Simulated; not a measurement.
Basis-set extrapolation for `C1C[C@H]2C[C@@H]12` (PBE0-D4/def2-TZVP geometry, frozen core, the Gaussian-basis code of the program). Multiplicity 1, RHF reference.

|  | def2-TZVPP | def2-QZVPP |
| --- | --- | --- |
| HF | -193.996576 | -194.005264 |
| MP2 correlation | -0.840743 | -0.892344 |
| CCSD(T) correlation | -0.918692 | not run |

Energies in hartree. Use E(X) = E(∞) + A·exp(−7.88·√X) for Hartree–Fock and E(X) = E(∞) + B·X^(−2.97) for correlation, with X = 3 and 4, and add CCSD(T) minus MP2 of the smaller set to the MP2 limit.

What is the CCSD(T) energy at the basis-set limit?

HF limit: -194.005264 + (-0.008688) × 0.13774 = -194.00646. MP2 limit: -0.892344 + (-0.051601) × 0.74074 = -0.93057. Higher-order term: -0.918692 − (-0.840743) = -0.07795. Total: -195.01498 hartree, 261.8 kJ/mol below CCSD(T)/def2-TZVPP.

Wall-clock times of runs on this molecule (13 atoms): PBE0-D4/def2-TZVPP single point, 4.5 s; PBE0-D4/def2-TZVP vibrational analysis, 95 s. They ran on 4 threads of Arm Neoverse V1. The hosts were shared, so the times are rough. The program was a development build.
